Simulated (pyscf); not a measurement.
A first-order saddle from PySCF, ωB97X-D3(BJ)/def2-SVP:

```xyz
8

C      1.0517     0.2282     0.8374
C     -0.0173     0.8455     1.3944
C     -0.8035     0.0473     0.5924
C     -0.5679    -1.2419     0.2558
H     -1.0555    -1.7496    -0.5854
H      1.4866     0.3678    -0.1540
H     -0.2416     1.4855     2.2488
H      0.1165    -1.8386     0.8841
```
Charge 0, spin multiplicity 1.

Surface: singlet, charge 0. Lowest wavenumbers (cm⁻¹): 454i, 273, 457, 593, 694.

Name the species on either side of this saddle.

:HC–CH=C=CH₂ [singlet] ⇌ cyclic C₄H₄ (SMILES C1=C2CC12), a double ring closure read from left to right: none broken and C–C, C–C formed. At CCSD(T)/def2-TZVPP + ΔMP2(QZVPP) it lies +0.43 eV from the left side and +1.59 eV from the right (each side as separated species at their lowest minima found). :HC–CH=C=CH₂ [singlet] lies 2.89 eV over its isomer HC≡C–CH=CH₂, and others may lie lower still (electronic energy, ωB97M-D3(BJ)). cyclic C₄H₄ (SMILES C1=C2CC12) lies 1.89 eV over its isomer HC≡C–CH=CH₂, and others may lie lower still (electronic energy, ωB97M-D3(BJ)). This is the saddle that the search found; another between the same sides may lie lower. A restricted singlet here is unstable towards spin polarisation, as is usual where a triplet lies low; its energy is less safe. The CCSD(T) − MP2 part came from the unnamed code, without density fitting, on the same reference.
